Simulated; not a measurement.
Input (RPA@PBE/cc-pVTZ):

Input:
```yaml
crystal:
  periodic: [false, false, false]
  atoms:
    - {symbol: N, position_ang: [0.01213582, 0.03594258, 1.43484202]}
    - {symbol: C, position_ang: [-0.01076327, 0.04402648, -1.35230364]}
    - {symbol: C, position_ang: [0.01775233, 1.27745360, 0.81209974]}
    - {symbol: C, position_ang: [-0.00350109, -1.09449745, 0.72498945]}
    - {symbol: C, position_ang: [-0.01557349, -1.16690233, -0.66385173]}
    - {symbol: C, position_ang: [0.00549068, 1.21962009, -0.61501389]}
    - {symbol: H, position_ang: [-0.01964327, 0.05668285, -2.44312951]}
    - {symbol: H, position_ang: [-0.00681822, -2.02556725, 1.30061357]}
    - {symbol: H, position_ang: [-0.02808054, -2.12467032, -1.17531637]}
    - {symbol: H, position_ang: [0.00916037, 2.16375436, -1.16158136]}
basis:
  gaussian:
    orbitals: cc-pVTZ
hamiltonian:
  xc: pbe
total_charge: -1
magnetization: {spin_polarized: false}
correlation: {method: rpa, electrons: outside_noble_gas}
```

Output:

```
WARN dft: RAYON_NUM_THREADS=4 ignored (pool sized by the plan → 4); use --threads N
Functional definition: PBE
integrals: 0.54 GiB planned
1380 factors; integrals over basis functions are off by at most 1.1e-3 eV
mean field: 1.55 GiB planned
mean field evaluation 1: about -6725.5271 eV, gradient 4.9e1 eV
mean field evaluation 2: about -6725.5165 eV, gradient 4.9e1 eV
mean field evaluation 4: about -6722.0268 eV, gradient 5.9e1 eV
mean field evaluation 8: about -6731.9041 eV, gradient 9.8e-1 eV
mean field evaluation 16: about -6731.9056 eV, gradient 2.6e-3 eV
mean field evaluation 32: about -6725.8142 eV, gradient 1.8e-3 eV
mean field evaluation 64: about -6709.9279 eV, gradient 2.3e1 eV
mean field -6731.90556749 eV, -247.3929665559 hartree, gradient 4.6e-6 eV, S^2 0.000000; 5 other end points of the search recorded, 0 dependent functions left out
6 core orbitals not correlated
reference -6695.38434067 eV, -246.0508362252 hartree; 15, 15 occupied and 215, 215 virtual orbitals, 1380 factors
Total energy: -6737.80322755 eV, -247.6097015652 hartree
```
